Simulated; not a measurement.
Input for the program: SC-NEVPT2 on CASSCF(2,2)/cc-pVTZ on C2H2 (SMILES C#C), a point of a bond scan (R = 2.869 Å).

Input:
```yaml
crystal:
  periodic: [false, false, false]
  atoms:
    - {symbol: C, position_ang: [-0.00000000, -0.00000000, -0.59839536]}
    - {symbol: C, position_ang: [0.00000000, 0.00000000, 0.59839536]}
    - {symbol: H, position_ang: [0.00000000, 0.00000000, -3.46760350]}
    - {symbol: H, position_ang: [0.00000000, 0.00000000, 1.66106504]}
basis:
  gaussian:
    orbitals: cc-pVTZ
    pivot_positions_ang: [[-0.00000000, -0.00000000, -0.59839536], [0.00000000, 0.00000000, 0.59839536], [0.00000000, 0.00000000, -3.46760350], [0.00000000, 0.00000000, 1.66106504]]
magnetization: {spin_polarized: false}
correlation: {method: sc_nevpt2, electrons: outside_noble_gas, active_space: {window: {electrons: 2, orbitals: 2}}}
output: {orbitals: {seedname: ./end}}
```

Program output:

```
WARN dft: RAYON_NUM_THREADS=2 ignored (pool sized by the plan → 2); use --threads N
Functional definition: HF
integrals: 0.03 GiB planned
572 factors; integrals over basis functions are off by at most 3.4e-4 eV
mean field: 0.11 GiB planned
mean field evaluation 1: about -2077.4255 eV, gradient 3.2e1 eV
mean field evaluation 2: about -2077.4268 eV, gradient 3.2e1 eV
mean field evaluation 4: about -2079.7667 eV, gradient 1.7e1 eV
mean field evaluation 8: about -2082.5484 eV, gradient 4.4e-1 eV
mean field evaluation 16: about -2058.7568 eV, gradient 3.6e1 eV
mean field evaluation 32: about -2079.3694 eV, gradient 3.0e-5 eV
mean field evaluation 64: about -2082.5505 eV, gradient 4.2e-2 eV
mean field evaluation 96: about -2064.5701 eV, gradient 2.3e-6 eV
mean field -2082.55046762 eV, -76.5323180815 hartree, gradient 2.1e-6 eV, S^2 0.000000; 7 other end points of the search recorded, 0 dependent functions left out; unrestricted orbitals would lower it
reference -2082.55046762 eV, -76.5323180815 hartree; 7, 7 occupied and 81, 81 virtual orbitals, 572 factors
configuration interaction: 0.08 GiB planned
configuration interaction: 0.00 GiB planned
state -2086.21939505 eV, -76.6671486777 hartree
state -2086.21939505 eV, -76.6671486777 hartree; corrected -2093.72973125 eV, -76.9431484425 hartree
configuration interaction: 0.00 GiB planned
state -2085.85140065 eV, -76.6536251330 hartree
state -2085.85140065 eV, -76.6536251330 hartree; corrected -2092.57414108 eV, -76.9006812868 hartree
state -2086.21939505 eV, -76.6671486777 hartree; corrected -2093.72973125 eV, -76.9431484425 hartree
Total energy: -2093.72973125 eV, -76.9431484425 hartree
```

The calculation finished and met its thresholds.

Cost: about 4 core-seconds (a rough figure).
